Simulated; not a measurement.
# C2H5N3: rigid torsion scan in Python

Wanted for C2H5N3: a rigid torsion scan. SMILES: NC1=C(N)N1.

Computed with the Python package of the program. The levels of theory stand in the script.

### 1 The system

Bond lengths: N1–C2 1.257 Å, C2–C3 1.277 Å, C3–N4 1.304 Å, C2–N5 1.366 Å, C3–N5 1.385 Å, N1–H6 1.062 Å, N1–H7 1.018 Å, N4–H8 0.996 Å, N4–H9 1.094 Å, N5–H10 1.034 Å. Angles (14 of 15 angles, heavy atoms first): N1–C2–C3 155.2°, N1–C2–N5 141.7°, C3–C2–N5 63.1°, C2–C3–N4 159.4°, C2–C3–N5 61.6°, N4–C3–N5 138.7°, C2–N5–C3 55.3°, C2–N1–H6 115.2°, C2–N1–H7 116.2°, C3–N4–H8 114.5°, C3–N4–H9 109.8°, C2–N5–H10 110.2°, C3–N5–H10 109.6°, H6–N1–H7 110.2°.

The script holds or builds the structure itself.

### 2 Script

Input file torsion_c2h5n3.py:

```python
"""Rigid torsion scan of C2H5N3."""

import dft
from ase import Atoms

atoms = Atoms(["N", "C", "C", "N", "N", "H", "H", "H", "H", "H"], positions=[
    (-0.6062, 1.2725, -1.1774),
    (0.0306, 0.4165, -0.513),
    (0.2168, -0.3946, 0.4554),
    (0.032, -0.9924, 1.5997),
    (1.1834, -0.3164, -0.5338),
    (-1.6414, 1.3409, -0.9521),
    (-0.4671, 1.2529, -2.1859),
    (0.3868, -1.9225, 1.6426),
    (-1.0286, -0.9635, 1.8658),
    (1.9769, 0.2555, -0.1984),
])

# relax first, so that the scan starts from a minimum
first = (
    dft.Crystal.molecule_from_ase(atoms).calculation()
    .basis(gaussian="cc-pVDZ")
    .functional("pbe0")
    .relax(force_tolerance=0.02, max_steps=80)
)
atoms.positions = first.run().report["positions_ang"]

start = atoms.get_dihedral(1, 2, 3, 7)
energies = {}
for turn in range(0, 360, 30):
    turned = atoms.copy()
    turned.set_dihedral(1, 2, 3, 7, start + turn, indices=[3, 7, 8])
    setup = (
        dft.Crystal.molecule_from_ase(turned).calculation()
        .basis(gaussian="cc-pVDZ")
        .correlation("mp2")
    )
    energies[round((start + turn) % 360)] = setup.run().report["free_energy_ev"]
floor = min(energies.values())
print("dihedral C1-C2-N3-H7 (deg)   E - E(min) (eV)")
for angle, e in sorted(energies.items()):
    print(f"{angle:8d} {(e - floor):14.3f}  " + "#" * int(30 * (e - floor) / max(max(energies.values()) - floor, 1e-9)))
```

### 3 The input behind the calls

The engine receives this input (first run):

```yaml
crystal:
  periodic: [false, false, false]
  atoms:
    - { symbol: "N", position_ang: [-0.6062, 1.2725, -1.1774] }
    - { symbol: C, position_ang: [0.0306, 0.4165, -0.513] }
    - { symbol: C, position_ang: [0.2168, -0.3946, 0.4554] }
    - { symbol: "N", position_ang: [0.032, -0.9924, 1.5997] }
    - { symbol: "N", position_ang: [1.1834, -0.3164, -0.5338] }
    - { symbol: H, position_ang: [-1.6414, 1.3409, -0.9521] }
    - { symbol: H, position_ang: [-0.4671, 1.2529, -2.1859] }
    - { symbol: H, position_ang: [0.3868, -1.9225, 1.6426] }
    - { symbol: H, position_ang: [-1.0286, -0.9635, 1.8658] }
    - { symbol: H, position_ang: [1.9769, 0.2555, -0.1984] }
basis:
  gaussian:
    orbitals: cc-pVDZ
hamiltonian:
  xc: pbe0
relax:
  f_tol: 0.02
  max_steps: 80
```

### 4 Launch

Run with:

```bash
python torsion_c2h5n3.py
```

The program printed:

```text
dihedral C1-C2-N3-H7 (deg)   E - E(min) (eV)
       8          0.165  ###################
      38          0.218  ##########################
      68          0.249  ##############################
      98          0.187  ######################
     128          0.060  #######
     158          0.000
     188          0.069  ########
     218          0.174  ####################
     248          0.177  #####################
     278          0.096  ###########
     308          0.060  #######
     338          0.105  ############
```

Wall time 65 s (1 thread of Arm Neoverse V1, shared host); peak memory 0.26 GiB.

### 5 Path of the relaxation of run 0

The steps of the relaxation:

| step | energy from step 1 (eV) | largest force component (eV/Å) |
| --- | --- | --- |
| 1 | 0.0000 | 6.3516 |
| 2 | -1.0584 | 3.0937 |
| 3 | -1.2609 | 1.0352 |
| 4 | -1.0075 | 4.1938 |
| 5 | -1.3193 | 0.4622 |
| 6 | -1.3333 | 0.0607 |
| 7 | -1.3313 | 0.1757 |
| 8 | -1.3380 | 0.0303 |
| 9 | -1.3389 | 0.0590 |
| 10 | -1.3391 | 0.0241 |
| 11 | -1.3392 | 0.0042 |

Step 1 is the start. Steps 4, 7 were tried and not accepted.

Before: Bond lengths: N1–C2 1.257 Å, C2–C3 1.277 Å, C3–N4 1.304 Å, C2–N5 1.366 Å, C3–N5 1.385 Å, N1–H6 1.062 Å, N1–H7 1.018 Å, N4–H8 0.996 Å, N4–H9 1.094 Å, N5–H10 1.034 Å. Angles (14 of 15 angles, heavy atoms first): N1–C2–C3 155.2°, N1–C2–N5 141.7°, C3–C2–N5 63.1°, C2–C3–N4 159.4°, C2–C3–N5 61.6°, N4–C3–N5 138.7°, C2–N5–C3 55.3°, C2–N1–H6 115.2°, C2–N1–H7 116.2°, C3–N4–H8 114.5°, C3–N4–H9 109.8°, C2–N5–H10 110.2°, C3–N5–H10 109.6°, H6–N1–H7 110.2°.

After: Bond lengths: N1–C2 1.372 Å, C2–C3 1.289 Å, C3–N4 1.372 Å, C2–N5 1.506 Å, C3–N5 1.507 Å, N1–H6 1.017 Å, N1–H7 1.020 Å, N4–H8 1.020 Å, N4–H9 1.017 Å, N5–H10 1.047 Å. Angles (14 of 15 angles, heavy atoms first): N1–C2–C3 157.3°, N1–C2–N5 133.3°, C3–C2–N5 64.7°, C2–C3–N4 157.3°, C2–C3–N5 64.6°, N4–C3–N5 133.3°, C2–N5–C3 50.7°, C2–N1–H6 112.5°, C2–N1–H7 111.8°, C3–N4–H8 111.8°, C3–N4–H9 112.5°, C2–N5–H10 106.6°, C3–N5–H10 106.6°, H6–N1–H7 109.1°.

Run 0 is this relaxation; the runs after it count from 1.

### 6 The runs side by side

One row for each of the 12 runs:

```csv
run,turn (°),energy from run 1 (eV),iterations in all,CPU time (s)
1,0,0.0000,17,1.4
2,30,0.0685,18,1.4
3,60,0.1740,17,1.4
4,90,0.1766,16,1.3
5,120,0.0961,16,1.3
6,150,0.0599,16,1.2
7,180,0.1051,17,1.3
8,210,0.1650,17,1.3
9,240,0.2178,17,1.4
10,270,0.2491,16,1.3
11,300,0.1866,18,1.3
12,330,0.0602,18,1.3
```

### 7 Outcome

| quantity | value |
| --- | --- |
| runs compared | 12 |
| range of energy | 0.249 eV |
| lowest point, turn (°) | 0 |

**Reading.** The lowest point is at 158° and the highest at 68°, 0.249 eV (24.0 kJ/mol) above it, with the rest of the molecule held. Run 0: After 8 moves the largest shift is 0.214 Å, of atom 10 (H). The scan is rigid and the energies are electronic, in a modest basis. With rigid groups the curve can differ much from the relaxed path, the start wasn't checked as a minimum of this torsion, and equivalent turns needn't return to the same energy. The start is relaxed with a density functional and scanned with the wavefunction method, so it isn't exactly that method's minimum.
